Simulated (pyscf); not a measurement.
Optimised with ωB97X-D3(BJ)/def2-SVP in PySCF.

Task: Estimate the classical barrier height and the reaction energy of HO–Hf(OH)(OH)–OH → H₂O + O=Hf(OH)–OH at ωB97M-D3(BJ)/def2-TZVP. The step runs on the singlet surface, breaks Hf–O, H–O and forms H–O; take the reactant's lowest minimum found as zero.

Result: ΔE‡ = 2.17 eV, ΔE = +3.48 eV. Zero-point energy shifts the barrier by -0.01 eV. It is an elimination, with an imaginary mode of 949i cm⁻¹. On the product side the descent ends in an adduct with a Hf–O contact, 1.54 eV under the separated species and 0.13 eV under the saddle at ωB97X-D3(BJ)/def2-TZVP. At ωB97M-D3(BJ) the saddle lies under the separated products, which points to a path from their complex (located at ωB97X-D3(BJ) alone), and parting the products costs more than the saddle. What is counted as broken (Hf–O) persists as a longer contact in the product adduct; parting that adduct is a step of its own. At the saddle there is also a short H–Hf contact that neither side keeps. This is the saddle that the search found; another between the same sides may lie lower. Elements past Kr carry the def2 core potentials, without spin-orbit coupling.
